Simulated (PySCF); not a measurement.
Ethyl vinyl sulfide, C₄H₈S.
Z-matrix (Å and degrees, PBE0-D3(BJ)/def2-SVP geometry), rows numbered from 1:
```
C 
C   1  1.3369
S   2  1.7502  1  124.76
C   3  1.8189  2  100.72  1   179.71
C   4  1.5165  3  109.61  2  -180.00
H   1  1.0935  2  122.19  3    -0.07
H   1  1.0920  2  120.19  3   179.94
H   2  1.0963  1  120.38  3  -179.94
H   4  1.1014  3  108.74  2    58.76
H   4  1.1014  3  108.76  2   -58.74
H   5  1.1006  4  111.23  3   -60.07
H   5  1.1003  4  110.30  3  -179.89
H   5  1.1006  4  111.22  3    60.28
```

The closed-shell ground state was solved at several levels (PySCF, density fitting, gas phase, non-relativistic).

| level | basis functions | HOMO (eV) | LUMO (eV) | gap (eV) | dipole (D) |
| --- | --- | --- | --- | --- | --- |
| KT2/pcSseg-2 | 299 | -5.07 | -0.88 | 4.19 | 1.75 |
| PBE0/pcSseg-1 | 132 | -6.09 | 0.20 | 6.29 | 1.78 |

Task: What might B3LYP/def2-SVPD (171 basis functions) give for the same quantities?

Result: HOMO -5.88 eV, LUMO -0.17 eV, gap 5.71 eV, dipole 1.74 D.

Task: Over all these levels, which gives the widest orbital gap and which the narrowest?

Result: PBE0/pcSseg-1 (global hybrid, 25 % exact exchange) has the widest, 6.29 eV, and KT2/pcSseg-2 (GGA) the narrowest, 4.19 eV. Functional and basis both differ between the two, so the spread mixes both effects.

Task: How far do the dipole and the HOMO energy spread over the levels?

Result: The dipole runs from 1.74 to 1.78 D (mean 1.76 D) and the HOMO from -6.09 to -5.07 eV.

One conformer stands for the species.

Wall times with 13 atoms in the input: PBE0/pcSseg-1 NMR shielding, 16 s; TDDFT B3LYP/def2-SVPD, 45 s; KT2/pcSseg-2 NMR shielding, 85 s. They ran on one thread (processor not recorded). This isn't a like-for-like benchmark.
